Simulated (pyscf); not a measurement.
F–C(F)(SiH₃)–O–SiH₃ + HF → HO–C(F)(F)–SiH₃ + F–SiH₃ (four-centre exchange; singlet surface; O–Si, F–H broken, H–O, F–Si formed). Single points on ωB97X-D3(BJ)/def2-SVP structures (PySCF, gas phase). Energies in kcal/mol from the separated reactants.

| level | barrier | reaction energy |
|---|---|---|
| ωB97X-D3(BJ)/def2-TZVP | 21.7 | -11.4 |
| r²SCAN/def2-TZVP | (withheld) | (withheld) |
| B3LYP-D3(BJ)/def2-TZVP | 21.3 | -12.0 |
| PBE0-D3(BJ)/def2-TZVP | 19.7 | -11.7 |
| ωB97M-D3(BJ)/def2-TZVP | 20.9 | -12.4 |
| HF/def2-TZVP | (withheld) | -14.3 |

Question: Some entries are withheld; supply them.

Answer: 
- r²SCAN/def2-TZVP, barrier: 18.6
- r²SCAN/def2-TZVP, reaction energy: -12.8
- HF/def2-TZVP, barrier: 38.2

The functionals in the table span 3.1 kcal/mol in this barrier, from r²SCAN to ωB97X-D3(BJ). On the reactant side the descent ends in a complex (not fully relaxed), 5.3 kcal/mol under the separated species and 27.0 kcal/mol under the saddle at ωB97X-D3(BJ)/def2-TZVP. F–C(F)(SiH₃)–O–SiH₃ lies 79.3 kcal/mol over its isomer F–CH₂–SiH₂–O–SiH₂–F (electronic energy, ωB97M-D3(BJ)). HO–C(F)(F)–SiH₃ lies 26.6 kcal/mol over its isomer F–CH(F)–O–SiH₃ (electronic energy, ωB97M-D3(BJ)). One saddle was located; it need not be the lowest between these sides.
